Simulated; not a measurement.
Born–Oppenheimer molecular dynamics of BH3O (5 atoms, charge 0, multiplicity 1). It starts from a relaxed structure.

Theory: RKS r2SCAN/def2-SVP.

```json
{"ensemble": "NVT, Nosé–Hoover chain", "time step": "0.5 fs", "steps asked": "500", "set temperature": "500 K", "thermostat": "time constant 50 fs, chain length 5", "masses": "H 10 u", "seed": "253712"}
```

First frame:

```xyz
5
Properties=species:S:1:pos:R:3
B -0.042 -0.069 -0.077
H 0.134 -0.149 1.121
O 0.947 -0.370 -0.944
H 1.766 -0.641 -0.510
H -1.093 0.278 -0.559
```

(1) What does the run give?

(2) What happens to the structure?

(3) How do temperature and energy run in time?

## Answers

(1) All steps were run.

| Quantity | Value |
| --- | --- |
| steps done | 500 |
| time covered | 250 fs |
| mean temperature over the second half | 495 K |
| spread of the potential energy over the second half | 14.2 meV per atom |
| mean potential energy of the second half above the start | 43.1 meV per atom |

The conserved energy stayed within 0.15 meV per atom of its start (net change 0.017 meV per atom), so the integration is sound. A run of 0.25 ps of so small a system gives no equilibrium averages.

(2) The same pairs are bonded in the first frame and the last. Pairs count as bonded within 1.25 times the sum of covalent radii (0.12 Å more for H–H). Another seed would give other details.

(3) 
```csv
time (fs),T (K),potential energy less start (eV),conserved less start (meV/atom)
0,500,0.000,0.00
13.5,283,0.086,0.01
27,192,0.128,0.02
40.5,339,0.091,0.02
54,442,0.096,0.04
67.5,397,0.175,0.06
81,204,0.287,0.09
94.5,278,0.286,0.12
108,683,0.153,0.08
121.5,658,0.166,0.05
135,228,0.330,0.06
148.5,712,0.150,0.02
162,822,0.115,0.03
175.5,745,0.139,0.02
189,516,0.217,0.03
202.5,360,0.272,0.08
216,708,0.128,0.04
229.5,523,0.174,0.07
243,92,0.317,0.10
```

The run took 5.7 min on 1 thread of AMD EPYC 7R43 64-Core Processor (Zen 3) (shared host), peak memory 0.11 GiB.
